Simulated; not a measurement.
Input for the program: R-PBE0/def2-TZVPPD on NH3 (SMILES N) with ghost functions, monomers drawn apart or pushed together. Files ending in .json are basis or fitting sets from the Basis Set Exchange.

Input:
```yaml
crystal:
  periodic: [false, false, false]
  atoms:
    - {symbol: N, position_ang: [0.43977806, -0.21666562, 0.10687710]}
    - {symbol: H, position_ang: [0.43347886, 0.73462224, -0.24371592]}
    - {symbol: H, position_ang: [1.25902548, -0.67880333, -0.27211663]}
    - {symbol: H, position_ang: [-0.37811970, -0.68783892, -0.26326018]}
basis:
  gaussian:
    orbitals: def2-TZVPPD.json
    ghost_atoms:
      - {symbol: O, position_ang: [0.65324985, -0.37110985, 2.74374414]}
      - {symbol: Si, position_ang: [-0.51638725, 0.30352052, 3.66620263]}
      - {symbol: H, position_ang: [0.57500215, -0.31522446, 1.76431049]}
      - {symbol: H, position_ang: [-0.65573648, 1.76662765, 3.42830410]}
      - {symbol: H, position_ang: [-0.14615191, 0.08569695, 5.08187523]}
      - {symbol: H, position_ang: [-1.85420510, -0.30310496, 3.42349710]}
hamiltonian:
  xc: {name: PBE0}
scf: {lower_state_search: off}
```

**Question.** Give the final energy of this run.

**Answer.** -56.5174 hartree.
